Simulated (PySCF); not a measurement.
Isomers of C5H7F, one GFN2-xTB conformer each. Single-point energies are computed at PBE0/pcSseg-1 (PySCF, gas phase, no added dispersion term), electronic only.

| SMILES | GFN2-xTB relative energy (kJ/mol) |
| --- | --- |
| C=C/C=C(\C)F | 0.0 |
| C[C@@H]1C=C[C@H]1F | 10.3 |
| C=CC/C=C/F | 34.7 |

Conformers: `[CH2:1]=[CH:2]/[CH:3]=[C:4](\[CH3:5])[F:6]` with C1–C2–C3–C4 180°; `[CH2:1]=[CH:2][CH2:3]/[CH:4]=[CH:5]/[F:6]` with C1–C2–C3–C4 117°, C2–C3–C4–C5 -116°.

**Question.** What does PBE0/pcSseg-1 give for the same structures?

**Answer.** 
| SMILES | PBE0/pcSseg-1 E (Eh) | PBE0/pcSseg-1 (kJ/mol) | GFN2-xTB (kJ/mol) | point group |
| --- | --- | --- | --- | --- |
| C=C/C=C(\C)F | -294.18177 | 0.0 | 0.0 | Cs |
| C=CC/C=C/F | -294.16341 | 48.2 | 34.7 | C1 |
| C[C@@H]1C=C[C@H]1F | -294.16292 | 49.5 | 10.3 | C1 |

Both levels put the same isomer lowest; measured from each level's own lowest isomer, the values differ by up to 39.2 kJ/mol (C[C@@H]1C=C[C@H]1F: 10.3 against 49.5). As drawn, the highest has a four-membered ring, which the lowest lacks. Neighbours about 10 kJ/mol apart or less (C=CC/C=C/F and C[C@@H]1C=C[C@H]1F) can change places with a better method, another conformer or zero-point energy.

**Question.** Which frontier levels, dipoles and rotational constants go with these structures?

**Answer.** 
```json
{"SMILES": "C=C/C=C(\\C)F", "HOMO (eV, PBE0/pcSseg-1)": "-6.49", "LUMO (eV)": "-0.63", "dipole (D)": "1.55", "A, B, C (MHz)": "8342, 1945, 1593"}
{"SMILES": "C=CC/C=C/F", "HOMO (eV, PBE0/pcSseg-1)": "-7.28", "LUMO (eV)": "0.04", "dipole (D)": "1.56", "A, B, C (MHz)": "10740, 1472, 1411"}
{"SMILES": "C[C@@H]1C=C[C@H]1F", "HOMO (eV, PBE0/pcSseg-1)": "-7.75", "LUMO (eV)": "-0.12", "dipole (D)": "1.92", "A, B, C (MHz)": "5526, 3359, 2376"}
```

Time and hardware: 3 timed runs behind this (PBE0/pcSseg-1 NMR shielding; inputs of 13 atoms) needed 10 to 12 s of wall time each, on one thread of Arm Neoverse V2 (where recorded). Some hosts were shared with other jobs, which can slow a run.
